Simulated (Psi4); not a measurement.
**UM06-L/aug-cc-pVDZ run of C2H3S (SMILES C[C]=S)**

What is the vertical ionisation energy of C2H3S at UM06-L/aug-cc-pVDZ? 

The results are computed with Psi4 1.11.

2 further runs of the same task are left out: 2 set aside as unsound or not needed.

## (1) The system as given

C2H3S: 6 atoms, total charge 0, spin state doublet. As SMILES, `C[C]=S`. The coordinates come from a GFN2-xTB relaxation.

Bond lengths: C1–C2 1.458 Å, C2–S3 1.575 Å, C1–H4 1.090 Å, C1–H5 1.092 Å, C1–H6 1.092 Å. Angles: C1–C2–S3 136.0°, C2–C1–H4 111.2°, C2–C1–H5 109.6°, C2–C1–H6 110.3°, H4–C1–H5 108.8°, H4–C1–H6 109.0°, H5–C1–H6 107.9°.

## (2) The energy at UM06-L/aug-cc-pVDZ

File input.dat:

```
memory 1600 MB

molecule geom {
  0 2
  C     -0.65456334     0.58547495    -0.44125105
  C      0.39092764    -1.68215861     0.72459659
  S      2.98506808    -2.45343143     1.96119557
  H     -2.62080447     0.30375458    -0.98840235
  H      0.44161010     1.06739290    -2.12259707
  H     -0.54223801     2.17896761     0.86645833
  units bohr
  symmetry c1
  no_reorient
  no_com
}

set globals {
  basis                aug-cc-pVDZ
  reference            uks
  puream               true
  e_convergence        1e-09
  d_convergence        1e-08
  scf_type             pk
  dft_radial_points    99
  dft_spherical_points 590
  maxiter              200
}

e, wfn = energy('m06-l', return_wfn=True)
oeprop(wfn, 'MAYER_INDICES', 'LOWDIN_CHARGES', 'MULLIKEN_CHARGES', title='M06-L')
```

Run with:

```sh
$ psi4 input.dat output.dat -n 1
```

output.dat:

```text
[...]
  Running in c1 symmetry.
[...]
  Nuclear repulsion =   85.236476514328089
[...]
  Multiplicity = 2
[...]
  Nalpha       = 16
  Nbeta        = 15
[...]
    Number of basis functions: 100
[...]
   @UKS iter   1:  -475.59365057461207    7.54270e-02   9.69157e-03 DIIS/ADIIS
[...]
   @UKS iter  15:  -476.13177199723555   -1.36424e-12   8.51793e-09 DIIS
[...]
   @S^2 Observed:                7.556501587E-01
[...]
    Orbital Energies [Eh]
    ---------------------
    Alpha Occupied:
       1A    -88.556452     2A    -10.131664     3A    -10.089573
       4A     -7.908667     5A     -5.818231     6A     -5.815674
       7A     -5.812463     8A     -0.796573     9A     -0.702231
      10A     -0.503054    11A     -0.418415    12A     -0.417208
      13A     -0.386228    14A     -0.295839    15A     -0.292172
      16A     -0.157186
    Alpha Virtual:
      17A     -0.109245    18A     -0.016273    19A      0.008340
      20A      0.011927    21A      0.020179    22A      0.033165
      23A      0.075637    24A      0.078127    25A      0.080350
[...]
  @UKS Final Energy:  -476.13177199723555
   => Energetics <=
    Nuclear Repulsion Energy =             85.2364765143280891
    One-Electron Energy =                -822.8621879956351677
    Two-Electron Energy =                 299.0969763165455788
    DFT Exchange-Correlation Energy =     -37.6030368324740323
    Empirical Dispersion Energy =           0.0000000000000000
    VV10 Nonlocal Energy =                  0.0000000000000000
    Total Energy =                       -476.1317719972355462
[...]
 Multipole Moments:
 ------------------------------------------------------------------------------------
     Multipole            Electronic (a.u.)      Nuclear  (a.u.)        Total (a.u.)
 ------------------------------------------------------------------------------------
 L = 1.  Multiply by 2.5417464519 to convert [e a0] to [Debye]
 Dipole X            :        -43.8368705           43.4578427           -0.3790278
 Dipole Y            :         42.9604154          -42.2848897            0.6755256
 Dipole Z            :        -31.2130226           30.8346613           -0.3783614
 Magnitude           :                                                    0.8620640
[...]
  Mulliken Charges: (a.u.)
   Center  Symbol    Alpha    Beta     Spin     Total
       1     C     2.82408  2.81340  0.01068  0.36252
       2     C     3.53869  2.81730  0.72140 -0.35599
       3     S     8.17241  7.90719  0.26522 -0.07960
       4     H     0.50416  0.51872 -0.01456 -0.02289
       5     H     0.47651  0.47017  0.00634  0.05332
       6     H     0.48414  0.47322  0.01092  0.04264
   Total alpha = 16.00000, Total beta = 15.00000, Total charge = -0.00000
  Lowdin Charges: (a.u.)
   Center  Symbol    Alpha    Beta     Spin     Total
[...]
```

It took 93 s on 1 thread of Intel Xeon Platinum 8259CL at 2.50GHz (Skylake/Cascade Lake), shared host; peak memory 0.85 GiB.

## (3) The singlet cation

File input.in:

```
memory 1600 mb

molecule mol {
  1 1
  C
  C 1 R2
  S 2 R3 1 A3
  H 1 R4 2 A4 3 D4
  H 1 R5 4 A5 2 D5
  H 1 R6 4 A6 5 D6

  R2 = 1.458305
  R3 = 1.574567
  A3 = 136.04332
  R4 = 1.090265
  A4 = 111.21647
  D4 = -177.48145
  R5 = 1.092308
  A5 = 108.80891
  D5 = 120.80527
  R6 = 1.092458
  A6 = 109.0075
  D6 = 117.39982
  units angstrom
  symmetry c1
}

set {
  basis aug-cc-pVDZ
  puream true
  e_convergence 1e-09
  d_convergence 1e-08
  scf_type pk
  dft_radial_points 99
  dft_spherical_points 590
}

result, w = energy('m06-l', return_wfn=True)
oeprop(w, 'DIPOLE', 'LOWDIN_CHARGES', 'MAYER_INDICES')
```

Run with:

```sh
$ psi4 input.in input.out -n 1
```

input.out:

```text
[...]
  Running in c1 symmetry.
[...]
  Nuclear repulsion =   85.236471033172947
[...]
  Multiplicity = 1
[...]
  Nalpha       = 15
  Nbeta        = 15
[...]
    Number of basis functions: 100
[...]
   @RKS iter   1:  -475.37909893560601    2.89978e-01   9.03973e-03 ADIIS/DIIS
[...]
   @RKS iter  13:  -475.84814729888086   -1.13687e-12   2.65534e-09 DIIS
[...]
    Orbital Energies [Eh]
    ---------------------
    Doubly Occupied:
       1A    -88.868756     2A    -10.446056     3A    -10.325008
       4A     -8.216392     5A     -6.127028     6A     -6.121291
       7A     -6.120916     8A     -1.063238     9A     -0.953286
      10A     -0.751756    11A     -0.653251    12A     -0.647835
      13A     -0.642201    14A     -0.553752    15A     -0.547579
[...]
  @RKS Final Energy:  -475.84814729888086
   => Energetics <=
    Nuclear Repulsion Energy =             85.2364710331729469
    One-Electron Energy =                -814.3572439025926997
    Two-Electron Energy =                 290.5290821520245572
    DFT Exchange-Correlation Energy =     -37.2564565814856650
    Empirical Dispersion Energy =           0.0000000000000000
    VV10 Nonlocal Energy =                  0.0000000000000000
    Total Energy =                       -475.8481472988808605
[...]
 Multipole Moments:
 ------------------------------------------------------------------------------------
     Multipole            Electronic (a.u.)      Nuclear  (a.u.)        Total (a.u.)
 ------------------------------------------------------------------------------------
 L = 1.  Multiply by 2.5417464519 to convert [e a0] to [Debye]
 Dipole X            :          0.0065213           -0.0103171           -0.0037957
 Dipole Y            :         -1.4760004            1.6243858            0.1483853
 Dipole Z            :          4.9280837           -5.7738271           -0.8457434
 Magnitude           :                                                    0.8586702
[...]
```

It took 59 s on 1 thread of Intel Xeon Platinum 8259CL at 2.50GHz (Skylake/Cascade Lake), shared host; peak memory 0.84 GiB.

## (4) Results

Level: UM06-L/aug-cc-pVDZ.

| quantity | value |
| --- | --- |
| doublet C2H3S: total energy | -476.13177 Eh |
| doublet C2H3S: dipole moment | 2.19 D |
| doublet C2H3S: HOMO energy (highest over α and β) | -4.28 eV |
| doublet C2H3S: LUMO energy (lowest over α and β) | -2.97 eV |
| doublet C2H3S: ⟨S²⟩ | 0.756 |
| singlet cation: total energy | -475.84815 Eh |
| singlet cation: HOMO energy | -14.90 eV |
| singlet cation: LUMO energy | -11.02 eV |
| singlet cation: HOMO–LUMO gap | 3.88 eV |
| vertical ionisation energy (to the singlet cation) | 7.718 eV |

**Reading.** The vertical ionisation energy comes to 7.72 eV (745 kJ/mol). Only the singlet of the ionised species was computed; a triplet could lie lower.
